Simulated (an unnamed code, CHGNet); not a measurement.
For In₂HgTe₄ (I-4, No. 82), the machine-learned potential CHGNet 0.3.0 (trained on PBE and PBE+U data) gives:

```
Property               Result
-------------------  --------
lattice parameter a   6.500 Å
lattice parameter c  12.607 Å
```

**Question.** What does PBEsol in the unnamed code (PAW) give for the same quantities?

**Answer.** 
- lattice constant a: 6.238 Å (shrinks by 4.0 %)
- lattice parameter c: 12.386 Å (drops by 1.8 %)

Changes are worked out from the printed values.

Unless a cell is named, each level is at its own relaxed cell (CHGNet 0.3.0 38.04, PBEsol 34.42 Å³/atom).

Levels without +SOC leave out spin–orbit coupling, which shifts energies and cells of such heavy elements.

The unnamed code's density-functional and Hartree–Fock values are scalar-relativistic unless marked +SOC, with PAW data made under PBE.

The unnamed code is a quantum-chemistry and plane-wave program.
